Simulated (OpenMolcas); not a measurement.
**C2 (SMILES [C]#[C]) at 6 levels**

We compute a comparison of 6 runs (UHF/STO-3G, B2PLYP/STO-3G, B3LYP/STO-3G, M06-2X/STO-3G, ACPF/STO-3G, CISD/STO-3G) of C2. 

The calculation is run with OpenMolcas 26.06.

## 1. Starting point

C2: 2 atoms, total charge 0, spin state singlet. As SMILES, `[C]#[C]`. The C1–C2 distance was set to 1.869 Å, away from the relaxed value.

Bond lengths: C1–C2 1.869 Å.

## 2. A single-point energy at UHF/STO-3G (run 1)

The input, geom.xyz:

```xyz
2

C      0.000000     0.000000    -0.665740
C      0.000000     0.000000     1.203460
```

The input, mol.inp:

```
>>> EXPORT MOLCAS_PRINT=2
&GATEWAY
BasLib
$CurrDir
Coord
geom.xyz
Basis
STO-3G
Group
NoSym
&SEWARD
&SCF
UHF
Thresholds
1e-10 1e-07 1e-07 1e-05
Scramble
0.25
PrOrbitals
1 1
```

The basis set STO-3G is read from a file made from the Basis Set Exchange's data (not shown).

Run with:

```sh
export MOLCAS_MEM=1860
pymolcas mol.inp > mol.log
```

What it wrote:

```text
--- Start Module: gateway ---
[...]
--- Stop Module: gateway /rc=_RC_ALL_IS_WELL_ ---
--- Start Module: seward ---
[...]
      Basis functions           10
--- Stop Module: seward /rc=_RC_ALL_IS_WELL_ ---
--- Start Module: scf ---
[...]
       Convergence after 122 Iterations
[...]
::    Total SCF energy                                -74.4276215164
[...]
      Total spin, S                                     0.9722452766
[...]
      Total electronic charge=   12.000000
      Total            charge=   -0.000000
[...]
      Dipole Moment (debye):
      Origin of the operator (angstrom)=    0.0000    0.0000    0.2689
                   X= -2.6180E-07               Y=  6.0915E-07               Z= -5.4828E-07           Total=  8.6036E-07
      Quadrupole Moment (debye*angstrom):
[...]
--- Stop Module: scf /rc=_RC_ALL_IS_WELL_ ---
[...]
```

It took 3.9 s on 1 thread of Arm Neoverse V1, shared host; peak memory 0.37 GiB.

## 3. The energy at B2PLYP/STO-3G (run 2)

geom.xyz is that of step 2.

The input, mol.inp:

```
* C2 Kohn-Sham DFT
>>> EXPORT MOLCAS_PRINT=2
&gateway
baslib=$CurrDir
coord=geom.xyz
basis=STO-3G
group=NoSym
&seward
gridinput
Grid=UltraFine
End of Grid
&scf
ksdft=B2PLYP_SCF
thresholds=1e-10 1e-07 1e-07 1e-05
prorbitals=1 1
&mbpt2
frozen=2
```

The basis set STO-3G is read from a file made from the Basis Set Exchange's data (not shown).

Run with:

```sh
export MOLCAS_MEM=1860
pymolcas mol.inp > mol.log
```

What it wrote:

```text
--- Start Module: gateway ---
[...]
--- Stop Module: gateway /rc=_RC_ALL_IS_WELL_ ---
[...]
      Basis functions           10
[...]
--- Start Module: scf ---
[...]
       Convergence after   6 Iterations
[...]
::    Total KS-DFT energy                             -74.6204254057
[...]
      Total spin, S                                     0.0000000000
[...]
      Total electronic charge=   12.000000
      Total            charge=   -0.000000
[...]
      Dipole Moment (debye):
      Origin of the operator (angstrom)=    0.0000    0.0000    0.2689
                   X=  1.9292E-16               Y= -8.9448E-16               Z=  1.1207E-11           Total=  1.1207E-11
      Quadrupole Moment (debye*angstrom):
[...]
--- Stop Module: scf /rc=_RC_ALL_IS_WELL_ ---
[...]
--- Start Module: mbpt2 ---
[...]
 ###    WARNING: MP2 implementation intended for RHF references only         ###
 ###############################################################################
MBPT2 WARNING: Reference function according to RunFile:KS-DFT
I'll assume you know what you're doing and continue
WARNING!
Default frozen orbitals as non valence orbitals is overwritten by user input.
Default values:   2
[...]
       Reference weight ( Cref**2 )         =        0.72095
::    Total MBPT2 energy                              -74.8931862590
[...]
      Total MBPT2 calculations                           0.04      0.04
--- Stop Module: mbpt2 /rc=_RC_ALL_IS_WELL_ ---
[...]
```

It took 2.1 s on 1 thread of Arm Neoverse V1, shared host; peak memory 0.37 GiB.

Runs 3 to 5 aren't shown in full; the table further down has their settings and results.

## 4. The energy at CISD/STO-3G (run 6)

geom.xyz is that of step 3.

The input, mol.input:

```
&GATEWAY
  BasLib=$CurrDir
  Coord=geom.xyz
  Basis=STO-3G
  Group=NoSym

&SEWARD

&SCF
  Thresholds=1e-10 1e-07 1e-07 1e-05
  PrOrbitals=1 1

&MOTRA
  Frozen=2

&GUGA
  Electrons=8
  Spin=1
  Inactive=4
  Active=0
  CIAll=1

&CPF
  SDCI
```

The basis set STO-3G is read from a file made from the Basis Set Exchange's data (not shown).

Run with:

```sh
export MOLCAS_MEM=1860
pymolcas mol.input > mol.log
```

What it wrote:

```text
--- Start Module: gateway ---
[...]
--- Stop Module: gateway /rc=_RC_ALL_IS_WELL_ ---
[...]
      Basis functions           10
[...]
       Convergence after   7 Iterations
[...]
::    Total SCF energy                                -74.2955478256
[...]
      Total spin, S                                     0.0000000000
[...]
      *** WARNING: Default frozen orbitals is overwritten by user input.
      *** Default values:   2
[...]
--- Start Module: guga ---
[...]
--- Stop Module: guga /rc=_RC_ALL_IS_WELL_ ---
--- Start Module: cpf ---
[...]
      Active orbitals                            0       0
[...]
      Spin quantum number                      0.0
[...]
     FINAL CI ENERGY           -74.48511006
     FINAL CORRELATION ENERGY   -0.18956224  REFERENCE ENERGY     -74.29554783
[...]
     REL. CI ENERGY            -74.48511006
[...]
      Total electronic charge=   12.000000
      Total            charge=   -0.000000
[...]
      Dipole Moment (debye):
      Origin of the operator (angstrom)=    0.0000    0.0000    0.2689
                   X=  1.3117E-16               Y= -9.1805E-16               Z= -4.2290E-14           Total=  4.2300E-14
      Quadrupole Moment (debye*angstrom):
[...]
--- Stop Module: cpf /rc=_RC_ALL_IS_WELL_ ---
[...]
```

It took 1.6 s on 1 thread of Arm Neoverse V1, shared host; peak memory 0.37 GiB.

## 5. All runs side by side

| run | level | scramble | frozen core orbitals | energy (Eh) | dipole moment (D) of the reference | HOMO energy (eV) | LUMO energy (eV) | wall time |
| --- | --- | --- | --- | --- | --- | --- | --- | --- |
| 1 | UHF/STO-3G | 0.25 | – | -74.427622 | 0.00 | -8.18 | 5.65 | 3.9 s |
| 2 | B2PLYP/STO-3G | – | 2 | -74.694071 | 0.00 | -4.08 | 1.11 | 2.1 s |
| 3 | B3LYP/STO-3G | – | – | -74.789921 | 0.00 | -3.22 | -1.49 | 2.2 s |
| 4 | M06-2X/STO-3G | – | – | -74.770574 | 0.00 | -4.26 | 0.31 | 2.9 s |
| 5 | ACPF/STO-3G | – | 2 | -74.531197 | 0.00 | -5.21 | 4.91 | 1.6 s |
| 6 | CISD/STO-3G | – | 2 | -74.485110 | 0.00 | -5.21 | 4.91 | 1.6 s |

## 6. Summary of results

| quantity | value |
| --- | --- |
| run 6: total energy | -74.48511 Eh |
| run 6: dipole moment (mean-field density) | 0.00 D |
| run 6: HOMO energy (Hartree–Fock orbitals) | -5.21 eV |
| run 6: LUMO energy (Hartree–Fock orbitals) | 4.91 eV |
| run 6: HOMO–LUMO gap (Hartree–Fock orbitals) | 10.12 eV |
| run 6: correlation energy (2 core orbitals frozen) | -189.6 mEh |

**Reading.** Below the UHF energy at the same shape and in the same basis (STO-3G): ACPF -103.6 mEh; CISD -57.5 mEh. Some of these start from another determinant than that one, so these aren't their correlation energies. Over runs 1, 2, 3, 4 the HOMO–LUMO gap runs from 1.72 eV (B3LYP/STO-3G) to 13.83 eV (UHF/STO-3G). For B2PLYP the log adds the whole second-order term; the table takes 0.27 of it, as the functional is defined. Totals of different functionals can't be ranked against each other. In runs 1, 2, 3, 4, 5, 6 the basis is minimal, so the values are rough. Spin contamination of the reference: run 1 ⟨S²⟩ = 1.92. Where it is this large, the reference is a mixture of spin states, and values that rest on it are in doubt. All runs together took 14 s, the longest 3.9 s.
